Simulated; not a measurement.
Consider a ladder of basis sets of CO (the DFT code, driven from Python).

`run_basis.py`
```python
"""Basis-set convergence for CO."""

import logging
import sys

import dft as az

logging.basicConfig(stream=sys.stdout, format="[%(levelname)s] %(message)s")
log = logging.getLogger("co")
log.setLevel(logging.INFO)

config = {
    "level": "mp2",
}

geometry_ang = [
    ("C", (0.48158, -0.1556, 0.24809)),
    ("O", (-0.48158, 0.1556, -0.24809)),
]
co = az.Crystal.molecule()
for symbol, xyz in geometry_ang:
    co = co.atom(symbol, xyz)

calc = co.calculation().correlation(config["level"])

energies = {}
for basis in ["cc-pVDZ", "cc-pVTZ", "cc-pVQZ"]:
    r = calc.basis(gaussian=basis).run(threads=1).report
    size = r["n_frozen"] + r["n_occupied"][0] + r["n_virtual"][0]
    energies[basis] = (r["reference_energy_ev"] / 27.211386246, r["free_energy_ev"] / 27.211386246)
    log.info(f"{basis:14s} {size:4d} orbitals  reference {energies[basis][0]:14.6f} Ha  total {energies[basis][1]:14.6f} Ha")

# two-point extrapolation: the basis-set error of the correlation energy falls as X^-3
small, large = (energies[b][1] - energies[b][0] for b in ("cc-pVTZ", "cc-pVQZ"))
limit = (4 ** 3 * large - 3 ** 3 * small) / (4 ** 3 - 3 ** 3)
log.info(f"correlation energy: {small:.6f} and {large:.6f} Ha, extrapolated {limit:.6f} Ha")
log.info(f"share caught by the larger set: {100 * large / limit:.1f} %")
```

How far does the total energy move along this ladder of basis sets?

Against cc-pVDZ: cc-pVTZ -99.4 mHa and cc-pVQZ -133.8 mHa. The last step alone is -34.40 mHa.

The run itself:

`python run_basis.py` gives:
```text
[INFO] cc-pVDZ          28 orbitals  reference    -112.749376 Ha  total    -113.035944 Ha
[INFO] cc-pVTZ          60 orbitals  reference    -112.780466 Ha  total    -113.135381 Ha
[INFO] cc-pVQZ         110 orbitals  reference    -112.788979 Ha  total    -113.169783 Ha
[INFO] correlation energy: -0.354915 and -0.380804 Ha, extrapolated -0.399696 Ha
[INFO] share caught by the larger set: 95.3 %
```

The settings weren't tested for convergence. The geometry is a force-field or estimated start, not a minimum of this method, and the last set is no limit. Much of the fall in a total is atomic energy, which cancels in bond and reaction energies. Inner cores stay frozen, so this is valence correlation. An extrapolation from small basis sets is rough. Run time: 1.5 s on 1 thread of Arm Neoverse V1, with other jobs on the host, peak memory 0.19 GiB.
